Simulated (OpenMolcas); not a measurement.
# OH− (hydroxide) at 3 levels

We compute a comparison of 3 runs (HF/6-31G, M06-2X/6-31G, UPBE/6-31G) of OH− (hydroxide). 

The results are computed with OpenMolcas 26.06.

1 further run of the same task is left out (set aside as unsound or not needed).

## (1) The molecule

The species is OH− (2 atoms), meant as a singlet with charge -1. As SMILES, `[OH-]`. The O1–H2 distance was set to 1.204 Å, away from the relaxed value.

Bond lengths: O1–H2 1.204 Å.

## (2) The energy at HF/6-31G (run 1)

input.xyz

```xyz
2

O      0.617669    -0.197690     0.318734
H     -0.411800     0.131800    -0.212500
```

mol.input

```
* HO Hartree-Fock
>>> EXPORT MOLCAS_PRINT=2

&GATEWAY
 BasLib
 $CurrDir
 Coord
 input.xyz
 Basis
 6-31G
 Group
 NoSym

&SEWARD

&SCF
 Charge
 -1
 Thresholds
 1e-10 1e-07 1e-07 1e-05
 PrOrbitals
 1 1
```

The basis set 6-31G is read from a file made from the Basis Set Exchange's data (not shown).

Launch:

```
$ export MOLCAS_MEM=1860
$ pymolcas mol.input > mol.log
```

Output:

```text
--- Start Module: gateway ---
[...]
--- Stop Module: gateway /rc=_RC_ALL_IS_WELL_ ---
--- Start Module: seward ---
[...]
      Basis functions           11
--- Stop Module: seward /rc=_RC_ALL_IS_WELL_ ---
--- Start Module: scf ---
[...]
       Convergence after  13 Iterations
[...]
::    Total SCF energy                                -75.2888747713
[...]
      Total spin, S                                     0.0000000000
[...]
      Total electronic charge=   10.000000
      Total            charge=   -1.000000
[...]
      Dipole Moment (debye):
      Origin of the operator (angstrom)=    0.5566   -0.1782    0.2872
                   X= -3.2348E-01               Y=  1.0353E-01               Z= -1.6692E-01           Total=  3.7845E-01
      Center of Charge (angstrom)
[...]
--- Stop Module: scf /rc=_RC_ALL_IS_WELL_ ---
[...]
```

It took 1.4 s on 1 thread of Arm Neoverse V2, shared host; peak memory 0.37 GiB.

## (3) A single-point energy at M06-2X/6-31G (run 2)

input.xyz is that of step 2.

mol.input

```
>>> EXPORT MOLCAS_PRINT=2

&GATEWAY
 BASLIB
 $CurrDir
 COORD
 input.xyz
 BASIS
 6-31G
 GROUP
 NoSym

&SEWARD
 GRIDINPUT
 Grid=UltraFine
 End of Grid

&SCF
 CHARGE
 -1
 KSDFT
 M062X
 THRESHOLDS
 1e-10 1e-07 1e-07 1e-05
 PRORBITALS
 1 1
```

The basis set 6-31G is read from a file made from the Basis Set Exchange's data (not shown).

Launch:

```
$ export MOLCAS_MEM=1860
$ pymolcas mol.input > mol.log
```

Output:

```text
--- Start Module: gateway ---
[...]
--- Stop Module: gateway /rc=_RC_ALL_IS_WELL_ ---
--- Start Module: seward ---
[...]
      Basis functions           11
--- Stop Module: seward /rc=_RC_ALL_IS_WELL_ ---
--- Start Module: scf ---
[...]
       Convergence after  13 Iterations
[...]
::    Total KS-DFT energy                             -75.6573923590
[...]
      Total spin, S                                     0.0000000000
[...]
      Total electronic charge=   10.000000
      Total            charge=   -1.000000
[...]
      Dipole Moment (debye):
      Origin of the operator (angstrom)=    0.5566   -0.1782    0.2872
                   X= -3.9749E-01               Y=  1.2722E-01               Z= -2.0511E-01           Total=  4.6503E-01
      Center of Charge (angstrom)
[...]
--- Stop Module: scf /rc=_RC_ALL_IS_WELL_ ---
[...]
```

Wall time 2.7 s (1 thread of Arm Neoverse V2, shared host); peak memory 0.37 GiB.

## (4) The energy at UPBE/6-31G (run 3)

input.xyz is that of step 3.

mol.input

```
* HO Kohn-Sham DFT
>>> EXPORT MOLCAS_PRINT=2

&GATEWAY
 BasLib
 $CurrDir
 Coord
 input.xyz
 Basis
 6-31G
 Group
 NoSym

&SEWARD
 GridInput
 Grid=UltraFine
 End of Grid

&SCF
 UHF
 Charge
 -1
 KSDFT
 PBE
 Thresholds
 1e-10 1e-07 1e-07 1e-05
 Scramble
 0.25
 PrOrbitals
 1 1
```

The basis set 6-31G is read from a file made from the Basis Set Exchange's data (not shown).

Launch:

```
$ export MOLCAS_MEM=1860
$ pymolcas mol.input > mol.log
```

Output:

```text
--- Start Module: gateway ---
[...]
--- Stop Module: gateway /rc=_RC_ALL_IS_WELL_ ---
--- Start Module: seward ---
[...]
      Basis functions           11
--- Stop Module: seward /rc=_RC_ALL_IS_WELL_ ---
--- Start Module: scf ---
[...]
       Convergence after  15 Iterations
[...]
::    Total KS-DFT energy                             -75.6050494441
[...]
      Total spin, S                                    -0.0000000000
[...]
      Total electronic charge=   10.000000
      Total            charge=   -1.000000
[...]
      Dipole Moment (debye):
      Origin of the operator (angstrom)=    0.5566   -0.1782    0.2872
                   X= -3.2552E-01               Y=  1.0419E-01               Z= -1.6798E-01           Total=  3.8083E-01
      Center of Charge (angstrom)
[...]
--- Stop Module: scf /rc=_RC_ALL_IS_WELL_ ---
[...]
```

It took 3.3 s on 1 thread of Arm Neoverse V2, shared host; peak memory 0.37 GiB.

## (5) Overview of the runs

```
run         level  integration grid  scramble  energy (Eh)  HOMO energy (eV)  LUMO energy (eV)  HOMO–LUMO gap (eV)  wall time
  1      HF/6-31G                 –         –   -75.288875             -1.84             14.19               16.03      1.4 s
  2  M06-2X/6-31G         UltraFine         –   -75.657392              1.63             11.19                9.55      2.7 s
  3    UPBE/6-31G         UltraFine      0.25   -75.605049              5.71              9.03                3.32      3.3 s
```

## (6) What came out

```
                                                    quantity         value
                                         run 3: total energy  -75.60505 Eh
                                          run 3: HOMO energy       5.71 eV
                                          run 3: LUMO energy       9.03 eV
run 3: HOMO–LUMO gap (to an unbound level, set by the basis)       3.32 eV
```

What this shows: The HOMO–LUMO gap runs from 3.32 eV (UPBE/6-31G) to 16.03 eV (HF/6-31G). The empty levels of an anion lie above zero and hang on the basis. Totals of different functionals can't be ranked against each other. In runs 2, 3 the HOMO lies above zero, so the outermost electron may be held by the basis alone. All runs together took 7.4 s, the longest 3.3 s.
